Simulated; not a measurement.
Bonds to the group Y in Y-Ge(OH)3. All species are isolated molecules in the gas phase. Each species was relaxed from one start; no search for lower structures was made at this level. Strings in code marks are SMILES. Quantity: electronic energy of homolysis of the metal–ligand bond (relaxed doublet parts, no counterpoise, zero-point or spin–orbit term). Level 1: PBE-D3(BJ)/def2-TZVP // B3LYP-D3(BJ)/def2-SVP. Level 2: CAM-B3LYP-D3(BJ)/def2-TZVP // B3LYP-D3(BJ)/def2-SVP.

| case | level 1 (kcal/mol) | level 2 (kcal/mol) |
|---|---|---|
| allyl: `C=C[CH2][Ge]([OH])([OH])[OH]` | 62.1 | 65.4 |
| tert-butyl: `C[C](C)(C)[Ge]([OH])([OH])[OH]` | 69.7 | 73.3 |
| isopropyl: `C[CH](C)[Ge]([OH])([OH])[OH]` | 72.8 | 76.1 |
| n-butyl: `CCC[CH2][Ge]([OH])([OH])[OH]` | 77.6 | 80.6 |
| 2,2,2-trifluoroethyl: `[OH][Ge]([OH])([OH])[CH2]C(F)(F)F` | 79.6 | withheld |
| methyl: `[CH3][Ge]([OH])([OH])[OH]` | 82.1 | 84.5 |
| vinyl: `C=[CH][Ge]([OH])([OH])[OH]` | 86.3 | 90.4 |

Fit level 2 = a + b·x to the 6 complete rows by least squares, with x = level 1 in kcal/mol. Give a, b and the rms residual, and predict the withheld value.

Means of the 6 rows: x̄ = 75.1, ȳ = 78.383 kcal/mol. Σ(x − x̄)² = 384.14 and Σ(x − x̄)(y − ȳ) = 384.43, so b = 1.001 and a = ȳ − b·x̄ = 3.21 kcal/mol. The rms residual is 0.52 kcal/mol. At x = 79.6 the line gives 82.9 kcal/mol. The run for 2,2,2-trifluoroethyl: `[OH][Ge]([OH])([OH])[CH2]C(F)(F)F` gave 83.0 kcal/mol, so the line is off by 0.1 kcal/mol, within twice the rms residual.

Codes: unnamed code.
